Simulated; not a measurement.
A first try at a ranking of conformers of C₄H₈O₂, SMILES CCCC(=O)O, using the DFT code, driven from Python.

The script, `run_conformers.py`:
```python
'''Conformer energies of C4H8O2.'''

import dft as az
from rdkit import Chem
from rdkit.Chem import AllChem

rd = Chem.AddHs(Chem.MolFromSmiles('CCCC(=O)O'))
ids = list(AllChem.EmbedMultipleConfs(rd, numConfs=20, randomSeed=732, pruneRmsThresh=0.4))
field = [energy for _, energy in AllChem.MMFFOptimizeMoleculeConfs(rd)]
distinct = {round(e, 2): i for i, e in zip(ids, field)}
chosen = sorted(distinct.items())[:5]
found = []
for force_field, index in chosen:
    mol = az.Crystal.molecule()
    for atom, xyz in zip(rd.GetAtoms(), rd.GetConformer(index).GetPositions()):
        mol = mol.atom(atom.GetSymbol(), xyz.round(5).tolist())
    model = mol.calculation().basis('def2-SVP').functional('hf')
    found.append(model.run().report['free_energy_ev'])
print('conformer   MMFF (kcal/mol)   this level (eV)')
for (force_field, index), e in zip(chosen, found):
    print(f'{index:9d} {force_field - chosen[0][0]:17.2f} {(e - min(found)):17.3f}')
```

Running `python run_conformers.py` prints:
```text
Traceback (most recent call last):
  File "run_conformers.py", line 17, in <module>
    model = mol.calculation().basis('def2-SVP').functional('hf')
            ~~~~~~~~~~~~~~~~~~~~~~~^^^^^^^^^^^^
  ...
dft.errors.InputError: .basis: cutoff (an energy: a number in eV, or e.g. 30 * az.Ry) is a number, got 'def2-SVP'
```
(Library frames cut from the traceback.)

What is wrong, and how is it mended?

The fault: the basis name must go under gaussian=. Mended:

Script `run_conformers.py`:
```python
'''Conformer energies of C4H8O2.'''

import dft as az
from rdkit import Chem
from rdkit.Chem import AllChem

rd = Chem.AddHs(Chem.MolFromSmiles('CCCC(=O)O'))
ids = list(AllChem.EmbedMultipleConfs(rd, numConfs=20, randomSeed=732, pruneRmsThresh=0.4))
field = [energy for _, energy in AllChem.MMFFOptimizeMoleculeConfs(rd)]
distinct = {round(e, 2): i for i, e in zip(ids, field)}
chosen = sorted(distinct.items())[:5]
found = []
for force_field, index in chosen:
    mol = az.Crystal.molecule()
    for atom, xyz in zip(rd.GetAtoms(), rd.GetConformer(index).GetPositions()):
        mol = mol.atom(atom.GetSymbol(), xyz.round(5).tolist())
    model = (
        mol.calculation()
        .basis(gaussian='def2-SVP')  # the orbital basis, by name
        .functional('hf')
    )
    found.append(model.run().report['free_energy_ev'])
print('conformer   MMFF (kcal/mol)   this level (eV)')
for (force_field, index), e in zip(chosen, found):
    print(f'{index:9d} {force_field - chosen[0][0]:17.2f} {(e - min(found)):17.3f}')
```

After the fix:

```console
$ python run_conformers.py
conformer   MMFF (kcal/mol)   this level (eV)
        3              0.00             0.000
        4              0.04             0.007
        2              0.62             0.038
        0              0.78             0.031
```

The conformers keep their force-field geometries. Finished in 4.7 s on 1 thread of Arm Neoverse V2, on a shared host, peak memory 0.34 GiB.

(Lines on the test bed's own set-up are left out of the output.)
